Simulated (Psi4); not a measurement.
# r2SCAN/cc-pVDZ run of NH3 (ammonia)

What is the vertical electron affinity of NH3 (ammonia) at r2SCAN/cc-pVDZ? 

Program for the calculation: Psi4 1.11.

4 further runs of the same task are left out: 4 set aside as unsound or not needed. Runs told in other sessions of the task aren't counted.

## (1) The structure to begin with

The species is NH3 (4 atoms), meant as a singlet with charge 0. SMILES: `N`. The coordinates come from a PBE0-D4/def2-TZVP relaxation.

Bond lengths: N1–H2 1.013 Å, N1–H3 1.013 Å, N1–H4 1.013 Å. Angles: H2–N1–H3 107.1°, H2–N1–H4 107.1°, H3–N1–H4 107.1°.

## (2) A single-point energy at r2SCAN/cc-pVDZ

calc.dat reads:

```
memory 1.6 GB

molecule {
  N     -0.069910     0.249470     0.110930
  H      0.490470    -0.301820     0.749180
  H     -0.887480    -0.301940    -0.118910
  H      0.466920     0.354280    -0.741200
  symmetry c1
}

set globals {
  puream true
  scf_type pk
  dft_radial_points 35
  dft_spherical_points 110
}

energy("r2scan/cc-pVDZ")
print_variables()
```

Started as:

```console
$ psi4 -n 1 calc.dat calc.out
```

calc.out, shortened:

```text
[...]
  Running in c1 symmetry.
[...]
  Nuclear repulsion =   11.949539011427511
[...]
  Multiplicity = 1
[...]
  Nalpha       = 5
  Nbeta        = 5
[...]
    Number of basis functions: 29
[...]
   @RKS iter   1:   -56.29908997809736   -1.21000e-01   2.47383e-02 DIIS/ADIIS
[...]
   @RKS iter   7:   -56.51788527843753   -1.81115e-09   1.93503e-07 DIIS
[...]
    Orbital Energies [Eh]
    ---------------------
    Doubly Occupied:
       1A    -14.138019     2A     -0.804353     3A     -0.414444
       4A     -0.414433     5A     -0.210937
[...]
  @RKS Final Energy:   -56.51788527843753
   => Energetics <=
    Nuclear Repulsion Energy =             11.9495390114275111
    One-Electron Energy =                 -99.7452252021652157
    Two-Electron Energy =                  39.2918969013294230
    DFT Exchange-Correlation Energy =      -8.0140959890292436
    Empirical Dispersion Energy =           0.0000000000000000
    VV10 Nonlocal Energy =                  0.0000000000000000
    Total Energy =                        -56.5178852784375323
[...]
 Multipole Moments:
 ------------------------------------------------------------------------------------
     Multipole            Electronic (a.u.)      Nuclear  (a.u.)        Total (a.u.)
 ------------------------------------------------------------------------------------
 L = 1.  Multiply by 2.5417464519 to convert [e a0] to [Debye]
 Dipole X            :         -0.0600860            0.2156503            0.1555643
 Dipole Y            :          0.2143834           -0.7695439           -0.5551605
 Dipole Z            :          0.0953572           -0.3421840           -0.2468268
 Magnitude           :                                                    0.6271578
[...]
```

Wall time 5.1 s (1 thread of Intel Xeon Platinum 8259CL at 2.50GHz (Skylake/Cascade Lake), shared host); peak memory 0.24 GiB.

## (3) The doublet anion at the same level

calc.inp reads:

```
memory 1600 mb

molecule system {
  -1 2
  N     -0.069910     0.249470     0.110930
  H      0.490470    -0.301820     0.749180
  H     -0.887480    -0.301940    -0.118910
  H      0.466920     0.354280    -0.741200
  units angstrom
  symmetry c1
}

set basis cc-pVDZ
set reference uks
set puream true
set scf_type pk
set dft_radial_points 35
set dft_spherical_points 110
set maxiter 100

e, wfn = energy('r2scan', return_wfn=True)
print_variables()
```

Started as:

```console
$ psi4 -i calc.inp -o calc.out -n 1
```

calc.out, shortened:

```text
[...]
  Running in c1 symmetry.
[...]
  Nuclear repulsion =   11.949539011427511
[...]
  Multiplicity = 2
[...]
  Nalpha       = 6
  Nbeta        = 5
[...]
    Number of basis functions: 29
[...]
   @UKS iter   1:   -56.04970033764750    1.28389e-01   2.87751e-02 ADIIS/DIIS
[...]
   @UKS iter   8:   -56.37010241313502   -8.60143e-09   7.03490e-07 DIIS
[...]
   @S^2 Observed:                7.535916469E-01
[...]
    Orbital Energies [Eh]
    ---------------------
    Alpha Occupied:
       1A    -13.842386     2A     -0.522643     3A     -0.139866
       4A     -0.139847     5A      0.055579     6A      0.241974
    Alpha Virtual:
       7A      0.333590     8A      0.333618     9A      0.774379
      10A      0.774477    11A      0.892499    12A      1.004191
      13A      1.088281    14A      1.088420    15A      1.355073
      16A      1.355083    17A      1.417286    18A      1.790854
      19A      1.953606    20A      1.995633    21A      1.995767
      22A      2.293689    23A      2.293771    24A      2.540314
      25A      2.812705    26A      2.812809    27A      2.954388
[...]
  @UKS Final Energy:   -56.37010241313502
   => Energetics <=
    Nuclear Repulsion Energy =             11.9495390114275111
    One-Electron Energy =                -102.3967432474592414
    Two-Electron Energy =                  42.2914296614719234
    DFT Exchange-Correlation Energy =      -8.2143278385752243
    Empirical Dispersion Energy =           0.0000000000000000
    VV10 Nonlocal Energy =                  0.0000000000000000
    Total Energy =                        -56.3701024131350223
  UHF NO Occupations:
  HONO-2 :    4  A 1.9992152
  HONO-1 :    5  A 1.9992139
[...]
 Multipole Moments:
 ------------------------------------------------------------------------------------
     Multipole            Electronic (a.u.)      Nuclear  (a.u.)        Total (a.u.)
 ------------------------------------------------------------------------------------
 L = 1.  Multiply by 2.5417464519 to convert [e a0] to [Debye]
 Dipole X            :         -0.2569137            0.2156503           -0.0412634
 Dipole Y            :          0.9174978           -0.7695439            0.1479539
 Dipole Z            :          0.4078521           -0.3421840            0.0656681
 Magnitude           :                                                    0.1670489
[...]
```

It took 4.5 s on 1 thread of Intel Xeon Platinum 8259CL at 2.50GHz (Skylake/Cascade Lake), shared host; peak memory 0.24 GiB.

## (4) What came out

Level: r2SCAN/cc-pVDZ.

| quantity | value |
| --- | --- |
| singlet NH3: total energy | -56.51789 Eh |
| singlet NH3: dipole moment | 1.59 D |
| singlet NH3: HOMO energy | -5.74 eV |
| singlet NH3: LUMO energy | 2.10 eV |
| singlet NH3: HOMO–LUMO gap | 7.84 eV |
| doublet anion: total energy | -56.37010 Eh |
| doublet anion: HOMO energy (highest over α and β) | 6.58 eV |
| doublet anion: LUMO energy (lowest over α and β) | 8.75 eV |
| doublet anion: ⟨S²⟩ | 0.754 |
| vertical electron affinity (to the doublet anion) | -4.021 eV |

In words: The anion lies 4.02 eV (388 kJ/mol) above the neutral: the electron isn't bound at this level, and such a value depends on the basis. Without diffuse functions anions come out too high. The HOMO (doublet anion) lies at positive energy, 6.58 eV, from the functional's self-interaction, a short basis or an electron that isn't bound; only total energies against the neutral tell.
